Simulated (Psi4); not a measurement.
# LCCD/6-311+G(d,p) (density fitting, density fitting for correlation) run of CH5O+ (SMILES C[OH2+]), part 2 of 2

Psi4 1.11.

### 3 The distorted shape at the same level

Input file ch5o.sdf:

```

     RDKit          3D

  7  6  0  0  0  0  0  0  0  0999 V2000
   -0.2996   -0.4330   -0.2970 C   0  0  0  0  0  0  0  0  0  0  0  0
    0.3088    0.5130    0.6396 O   0  0  0  0  0  0  0  0  0  0  0  0
   -0.0202   -1.3974    0.0240 H   0  0  0  0  0  0  0  0  0  0  0  0
   -1.3891   -0.3233   -0.2229 H   0  0  0  0  0  0  0  0  0  0  0  0
    0.0605   -0.1938   -1.3662 H   0  0  0  0  0  0  0  0  0  0  0  0
    0.0645    1.4744    0.5008 H   0  0  0  0  0  0  0  0  0  0  0  0
    1.2907    0.4290    0.7027 H   0  0  0  0  0  0  0  0  0  0  0  0
  2  1  1  0
  3  1  1  0
  4  1  1  0
  5  1  1  0
  6  2  1  0
  7  2  1  0
M  CHG  1   2   1
M  END
$$$$
```

Input file ch5o.py:

```python
import psi4
from rdkit import Chem

psi4.set_memory(1600000000)
psi4.set_num_threads(1)
psi4.set_output_file('psi4.out', False)

rd = Chem.SDMolSupplier('ch5o.sdf', removeHs=False, sanitize=False)[0]
xyz = rd.GetConformer().GetPositions()
atoms = '\n'.join(f'{a.GetSymbol()} {x:.4f} {y:.4f} {z:.4f}' for a, (x, y, z) in zip(rd.GetAtoms(), xyz))
molecule = psi4.geometry('1 1\n' + atoms + '')

psi4.set_options(dict(reference='rhf', scf_type='disk_df', freeze_core=True, cc_type='df'))

e_tot, wfn = psi4.energy('lccd/6-311+G**', return_wfn=True)
print('E =', round(e_tot, 9))
for k, v in sorted(psi4.core.scalar_variables().items()):
    print(f'{k:45s} {v:18.10f}')
```

Run with:

```sh
$ python ch5o.py
```

psi4.out:

```text
Psi4 1.11 release

   => Loading Basis Set <=

    Name: 6-311+G**
    Role: ORBITAL
    Keyword: BASIS

         ---------------------------------------------------------
                                   SCF
                              RHF Reference
                        1 Threads,   1525 MiB Core
         ---------------------------------------------------------

  ==> Geometry <==

    Molecular point group: c1
    Full point group: C1

    Geometry (in Angstrom), charge = 1, multiplicity = 1:

       Center              X                  Y                   Z               Mass
    ------------   -----------------  -----------------  -----------------  -----------------
         C           -0.340481458147    -0.523761056228    -0.487770426531    12.000000000000
         O            0.267918541853     0.422238943772     0.448829573469    15.994914619570
         H           -0.061081458147    -1.488161056228    -0.166770426531     1.007825032230
         H           -1.429981458147    -0.414061056228    -0.413670426531     1.007825032230
         H            0.019618541853    -0.284561056228    -1.556970426531     1.007825032230
         H            0.023618541853     1.383638943772     0.310029573469     1.007825032230
         H            1.249818541853     0.338238943772     0.511929573469     1.007825032230

  Running in c1 symmetry.

  Rotational constants: A =      3.42558  B =      0.73132  C =      0.70537 [cm^-1]
  Rotational constants: A = 102696.15707  B =  21924.36378  C =  21146.50545 [MHz]
  Nuclear repulsion =   46.098873073485699

  Charge       = 1
  Multiplicity = 1
  Electrons    = 18
  Nalpha       = 9
  Nbeta        = 9

  ==> Algorithm <==

  SCF Algorithm Type is DISK_DF.
  DIIS enabled.
  MOM disabled.
  Fractional occupation disabled.
  Guess Type is SAD.
  Energy threshold   = 1.00e-08
  Density threshold  = 1.00e-08
  Integral threshold = 1.00e-12

  ==> Primary Basis <==

  Basis Set: 6-311+G**
    Blend: 6-311+G**
    Number of shells: 40
    Number of basis functions: 74
    Number of Cartesian functions: 76
    Spherical Harmonics?: true
    Max angular momentum: 2

   => Loading Basis Set <=

    Name: (6-311+G** AUX)
    Role: JKFIT
    Keyword: DF_BASIS_SCF

  ==> Integral Setup <==

  ==> DiskDFJK: Density-Fitted J/K Matrices <==

    J tasked:                  Yes
    K tasked:                  Yes
    wK tasked:                  No
    Integrals threads:           1
    Memory [MiB]:             1144
    Algorithm:                Core
    Integral Cache:           SAVE
    Schwarz Cutoff:          1E-12
    Fitting Condition:       1E-10

   => Auxiliary Basis Set <=

  Basis Set: (6-311+G** AUX)
    Blend: HEAVY-AUG-CC-PVTZ-JKFIT
    Number of shells: 110
    Number of basis functions: 358
    Number of Cartesian functions: 437
    Spherical Harmonics?: true
    Max angular momentum: 4

  Minimum eigenvalue in the overlap matrix is 2.5600655610E-03.
  Reciprocal condition number of the overlap matrix is 3.3479043517E-04.
    Using symmetric orthogonalization.

  ==> Pre-Iterations <==

  SCF Guess: Superposition of Atomic Densities via on-the-fly atomic UHF (no occupation information).

   -------------------------
    Irrep   Nso     Nmo
   -------------------------
     A         74      74
   -------------------------
    Total      74      74
   -------------------------

  ==> Iterations <==

                           Total Energy        Delta E     RMS |[F,P]|

   @DF-RHF iter SAD:  -115.15635282677162   -1.15156e+02   0.00000e+00
   @DF-RHF iter   1:  -115.31743785114267   -1.61085e-01   4.13756e-03 ADIIS/DIIS
   @DF-RHF iter   2:  -115.37344668866554   -5.60088e-02   1.13211e-03 ADIIS/DIIS
   @DF-RHF iter   3:  -115.37757115426719   -4.12447e-03   4.43068e-04 ADIIS/DIIS
   @DF-RHF iter   4:  -115.37820260444003   -6.31450e-04   1.29751e-04 ADIIS/DIIS
   @DF-RHF iter   5:  -115.37825141541282   -4.88110e-05   3.24666e-05 DIIS
   @DF-RHF iter   6:  -115.37825618675427   -4.77134e-06   7.87652e-06 DIIS
   @DF-RHF iter   7:  -115.37825649502192   -3.08268e-07   1.96005e-06 DIIS
   @DF-RHF iter   8:  -115.37825651682680   -2.18049e-08   3.37115e-07 DIIS
   @DF-RHF iter   9:  -115.37825651759368   -7.66889e-10   6.76761e-08 DIIS
   @DF-RHF iter  10:  -115.37825651762525   -3.15623e-11   1.53099e-08 DIIS
   @DF-RHF iter  11:  -115.37825651762699   -1.74794e-12   2.39252e-09 DIIS
  Energy and wave function converged.

  ==> Post-Iterations <==

    Orbital Energies [Eh]
    ---------------------

    Doubly Occupied:

       1A    -20.953842     2A    -11.537850     3A     -1.748344
       4A     -1.222439     5A     -1.091153     6A     -0.971647
       7A     -0.928955     8A     -0.814197     9A     -0.771410

    Virtual:

      10A     -0.135799    11A     -0.073381    12A     -0.070833
      13A     -0.049723    14A      0.011312    15A      0.014997
      16A      0.036929    17A      0.060138    18A      0.068254
      19A      0.081390    20A      0.100134    21A      0.104102
      22A      0.136800    23A      0.181016    24A      0.309324
      25A      0.336869    26A      0.378900    27A      0.434357
      28A      0.476408    29A      0.556196    30A      0.573075
      31A      0.631601    32A      0.793098    33A      0.859759
      34A      0.884601    35A      0.924297    36A      1.042098
      37A      1.108527    38A      1.294057    39A      1.385912
      40A      1.452453    41A      1.468035    42A      1.505215
      43A      1.527884    44A      1.647567    45A      1.657524
      46A      1.765710    47A      1.780208    48A      1.819638
      49A      1.920436    50A      2.011910    51A      2.076835
      52A      2.215983    53A      2.263286    54A      2.435367
      55A      2.448862    56A      2.500096    57A      2.566517
      58A      2.642605    59A      2.671563    60A      2.736839
      61A      2.900376    62A      3.032481    63A      3.287895
      64A      3.342047    65A      3.704255    66A      3.839327
      67A      3.908789    68A      4.035490    69A      4.041477
      70A      5.273122    71A      5.772653    72A      5.783526
      73A     24.765512    74A     51.213512

    Final Occupation by Irrep:
              A
    DOCC [     9 ]
    NA   [     9 ]
    NB   [     9 ]

  @DF-RHF Final Energy:  -115.37825651762699

   => Energetics <=

    Nuclear Repulsion Energy =             46.0988730734856986
    One-Electron Energy =                -242.8745855892900067
    Two-Electron Energy =                  81.3974559981773211
    Total Energy =                       -115.3782565176269941

Computation Completed

Properties will be evaluated at   0.000000,   0.000000,   0.000000 [a0]

Properties computed using the SCF density matrix

 Multipole Moments:

 ------------------------------------------------------------------------------------
     Multipole            Electronic (a.u.)      Nuclear  (a.u.)        Total (a.u.)
 ------------------------------------------------------------------------------------

 L = 1.  Multiply by 2.5417464519 to convert [e a0] to [Debye]
 Dipole X            :          0.6932778           -0.1843384            0.5089394
 Dipole Y            :          1.0436938           -0.4338057            0.6098881
 Dipole Z            :          1.0958000           -1.2310396           -0.1352396
 Magnitude           :                                                    0.8057745

 ------------------------------------------------------------------------------------

	total time  =          1 seconds =       0.02 minutes
  Constructing Basis Sets for DFOCC...

   => Loading Basis Set <=

    Name: (6-311+G** AUX)
    Role: JKFIT
    Keyword: DF_BASIS_SCF

   => Loading Basis Set <=

    Name: (6-311+G** AUX)
    Role: RIFIT
    Keyword: DF_BASIS_CC

  Module DFOCC Options:
  ----------------------------------------------------------------------------
  ACTIVE                        => (empty)
  BASIS_RELATIVISTIC            => (empty)
  BENCH                         => (empty)
  CC_DIIS_MAX_VECS              => (empty)
  CC_DIIS_MIN_VECS              => (empty)
  CC_LAMBDA                     => (empty)
  CC_MAXITER                    => (empty)
  CC_TYPE                       => DF              !
  CHOLESKY                      => FALSE           !
  CHOLESKY_TOLERANCE            => (empty)
  CI_TYPE                       => (empty)
  COMPUT_S2                     => (empty)
  CUBEPROP_BASIS_FUNCTIONS      => (empty)
  CUBEPROP_FILEPATH             => (empty)
  CUBEPROP_ISOCONTOUR_THRESHOLD => (empty)
  CUBEPROP_ORBITALS             => (empty)
  CUBEPROP_TASKS                => (empty)
  CUBIC_BASIS_TOLERANCE         => (empty)
  CUBIC_BLOCK_MAX_POINTS        => (empty)
  CUBIC_GRID_OVERAGE            => (empty)
  CUBIC_GRID_SPACING            => (empty)
  CUTOFF                        => (empty)
  DDX                           => (empty)
  DEBUG                         => (empty)
  DERTYPE                       => (empty)
  DF_BASIS_CC                   => (empty)
  DIE_IF_NOT_CONVERGED          => (empty)
  DKH_ORDER                     => (empty)
  DOCC                          => (empty)
  DO_DIIS                       => (empty)
  DO_LEVEL_SHIFT                => (empty)
  DO_SCS                        => FALSE           !
  DO_SOS                        => FALSE           !
  E3_SCALE                      => (empty)
  EKT_IP                        => (empty)
  EXTERNAL_POTENTIAL_SYMMETRY   => (empty)
  E_CONVERGENCE                 => 1e-06           !
  FREEZE_CORE                   => 1               !
  FREEZE_CORE_POLICY            => (empty)
  FROZEN_DOCC                   => (empty)
  FROZEN_UOCC                   => (empty)
  HESS_TYPE                     => (empty)
  INTEGRAL_CUTOFF               => (empty)
  INTEGRAL_PACKAGE              => (empty)
  LEVEL_SHIFT                   => (empty)
  LINEQ_SOLVER                  => (empty)
  LITERAL_CFOUR                 => (empty)
  LS_THC_BASIS_TOLERANCE        => (empty)
  LS_THC_DF                     => (empty)
  LS_THC_PRUNING_SCHEME         => (empty)
  LS_THC_RADIAL_POINTS          => (empty)
  LS_THC_SPHERICAL_POINTS       => (empty)
  LS_THC_S_EPSILON              => (empty)
  LS_THC_WEIGHTS_TOLERANCE      => (empty)
  MAT_NUM_COLUMN_PRINT          => (empty)
  MAX_MOGRAD_CONVERGENCE        => (empty)
  MAX_RADIAL_MOMENT             => (empty)
  MBIS_D_CONVERGENCE            => (empty)
  MBIS_MAXITER                  => (empty)
  MBIS_PRUNING_SCHEME           => (empty)
  MBIS_RADIAL_POINTS            => (empty)
  MBIS_SPHERICAL_POINTS         => (empty)
  MOLDEN_WITH_VIRTUAL           => (empty)
  MOLDEN_WRITE                  => (empty)
  MO_DIIS_NUM_VECS              => (empty)
  MO_MAXITER                    => (empty)
  MO_STEP_MAX                   => (empty)
  MP2_AMP_TYPE                  => (empty)
  MP2_OS_SCALE                  => (empty)
  MP2_SOS_SCALE                 => (empty)
  MP2_SOS_SCALE2                => (empty)
  MP2_SS_SCALE                  => (empty)
  MP2_TYPE                      => (empty)
  MP_TYPE                       => (empty)
  NAT_ORBS                      => FALSE           !
  NUM_FROZEN_DOCC               => (empty)
  NUM_FROZEN_UOCC               => (empty)
  NUM_GPUS                      => (empty)
  OCC_ORBS_PRINT                => (empty)
  OEPROP                        => (empty)
  OO_SCALE                      => (empty)
  OPT_METHOD                    => (empty)
  ORBITAL_OPTIMIZER_PACKAGE     => (empty)
  ORB_OPT                       => FALSE           !
  ORB_RESP_SOLVER               => (empty)
  ORTH_TYPE                     => (empty)
  PARENT_SYMMETRY               => (empty)
  PCG_BETA_TYPE                 => (empty)
  PCG_CONVERGENCE               => (empty)
  PCG_MAXITER                   => (empty)
  PCM                           => (empty)
  PE                            => (empty)
  PPL_TYPE                      => (empty)
  PRINT                         => (empty)
  PRINT_NOONS                   => (empty)
  PROPERTIES                    => (empty)
  PROPERTIES_ORIGIN             => (empty)
  PUREAM                        => (empty)
  QCHF                          => (empty)
  QC_MODULE                     => (empty)
  RAS1                          => (empty)
  RAS2                          => (empty)
  RAS3                          => (empty)
  RAS4                          => (empty)
  READ_SCF_3INDEX               => (empty)
  REGULARIZATION                => (empty)
  REG_PARAM                     => (empty)
  RELATIVISTIC                  => (empty)
  REMP_A                        => (empty)
  RESTRICTED_DOCC               => (empty)
  RESTRICTED_UOCC               => (empty)
  RMS_MOGRAD_CONVERGENCE        => (empty)
  R_CONVERGENCE                 => (empty)
  SCF_TYPE                      => DISK_DF         !
  SCREENING                     => (empty)
  SCS_TYPE                      => (empty)
  SOCC                          => (empty)
  SOS_TYPE                      => (empty)
  TRIPLES_IABC_TYPE             => (empty)
  WFN                           => (empty)
  WFN_TYPE                      => DF-OLCCD        !
  WRITER_FILE_LABEL             => (empty)
  ZORA_BASIS_TOLERANCE          => (empty)
  ZORA_NR_DEBUG                 => (empty)
  ZORA_PRUNING_SCHEME           => (empty)
  ZORA_RADIAL_POINTS            => (empty)
  ZORA_SPHERICAL_POINTS         => (empty)

	For this residual convergence, default PCG convergence is:     1.00e-07
	For this energy convergence, default residual convergence is:     3.16e-07

 ==============================================================================
 ==============================================================================
 ==============================================================================

                       DF-LCCD

 ==============================================================================
 ==============================================================================
 ==============================================================================

	MO spaces...

	 FC   OCC   VIR   FV
	----------------------
	  2    7    65    0

	Number of basis functions in the DF-CC basis: 362

	Total memory requirement for DF+CC int:     19.38 MB

	Computing DF-MP2 energy ...
	=======================================================================
	Nuclear Repulsion Energy (a.u.)    :    46.09887307348570
	DF-HF Energy (a.u.)                :  -115.37825651762699
	REF Energy (a.u.)                  :  -115.37825651762699
	DF-MP2 Correlation Energy (a.u.)   :    -0.36110668905286
	DF-MP2 Total Energy (a.u.)         :  -115.73936320667985
	=======================================================================

 ==============================================================================
 ================ Performing DF-LCCD iterations... =============================
 ==============================================================================

  Iter       E_corr                  DE                 T2 RMS
  ----   ----------------      ----------------       ----------
   1      -0.3796427644         -0.0185360753         9.81e-05
   2      -0.3907530993         -0.0111103350         3.54e-05
   3      -0.3911753278         -0.0004222284         7.56e-06
   4      -0.3912653372         -0.0000900094         2.26e-06
   5      -0.3912851729         -0.0000198357         5.29e-07
   6      -0.3912868049         -0.0000016320         1.64e-07
   7      -0.3912878775         -0.0000010726         3.65e-08
   8      -0.3912876998          0.0000001777         1.07e-08

 ==============================================================================
 ===================== DF-LCCD ITERATIONS ARE CONVERGED =======================
 ==============================================================================

	=======================================================================
	================ LCCD FINAL RESULTS ===================================
	=======================================================================
	Nuclear Repulsion Energy (a.u.)    :    46.09887307348570
	SCF Energy (a.u.)                  :  -115.37825651762699
	REF Energy (a.u.)                  :  -115.37825651762699
	DF-LCCD Correlation Energy (a.u.)  :    -0.39128769976935
	DF-LCCD Total Energy (a.u.)        :  -115.76954421739634
	=======================================================================

	total time  =          4 seconds =       0.07 minutes
```

The script printed:

```text
E = -115.769544217
CURRENT CORRELATION ENERGY                         -0.3912876998
CURRENT ENERGY                                   -115.7695442174
CURRENT REFERENCE ENERGY                         -115.3782565176
DD SOLVATION ENERGY                                 0.0000000000
HF KINETIC ENERGY                                 115.1787768221
HF POTENTIAL ENERGY                              -230.5570333397
HF TOTAL ENERGY                                  -115.3782565176
HF VIRIAL RATIO                                     2.0017319136
LCCD CORRELATION ENERGY                            -0.3912876998
LCCD DOUBLES ENERGY                                -0.3912876998
LCCD SINGLES ENERGY                                 0.0000000000
LCCD TOTAL ENERGY                                -115.7695442174
MP2 CORRELATION ENERGY                             -0.3611066891
MP2 DOUBLES ENERGY                                 -0.3611066891
MP2 SINGLES ENERGY                                  0.0000000000
MP2 TOTAL ENERGY                                 -115.7393632067
NUCLEAR REPULSION ENERGY                           46.0988730735
ONE-ELECTRON ENERGY                              -242.8745855893
PCM POLARIZATION ENERGY                             0.0000000000
PE ENERGY                                           0.0000000000
SCF ITERATION ENERGY                             -115.3782565176
SCF ITERATIONS                                     11.0000000000
SCF TOTAL ENERGY                                 -115.3782565176
SCS(N)-MP2 CORRELATION ENERGY                     115.3782565176
SCS(N)-MP2 TOTAL ENERGY                             0.0000000000
SCS-MP2 CORRELATION ENERGY                        115.3782565176
SCS-MP2 TOTAL ENERGY                                0.0000000000
SOS-MP2 CORRELATION ENERGY                        115.3782565176
SOS-MP2 TOTAL ENERGY                                0.0000000000
TWO-ELECTRON ENERGY                                81.3974559982
```

Run time: 5.7 s. Hardware: 1 thread of AMD EPYC 7B13 (Zen 3), shared host; peak memory 0.26 GiB.

### 4 Outcome

This closing draws on all 2 parts.

Level: LCCD/6-311+G** (density fitting, density fitting for correlation), 2 core orbitals frozen.

| quantity | value |
| --- | --- |
| first shape: total energy | -115.77462 Eh |
| first shape: HOMO energy (Hartree–Fock orbitals) | -21.55 eV |
| first shape: LUMO energy (Hartree–Fock orbitals) | -3.61 eV |
| first shape: HOMO–LUMO gap (Hartree–Fock orbitals) | 17.94 eV |
| first shape: correlation energy (2 core orbitals frozen) | -389.2 mEh |
| distorted shape: total energy | -115.76954 Eh |
| distorted shape: HOMO energy (Hartree–Fock orbitals) | -20.99 eV |
| distorted shape: LUMO energy (Hartree–Fock orbitals) | -3.70 eV |
| distorted shape: HOMO–LUMO gap (Hartree–Fock orbitals) | 17.30 eV |
| distorted shape: correlation energy (2 core orbitals frozen) | -391.3 mEh |
| energy change with the atoms displaced | 0.138 eV |

What this shows: With the atoms displaced the energy rises by 0.14 eV (13.3 kJ/mol). The first shape isn't relaxed at this level, so the change isn't measured from a minimum.
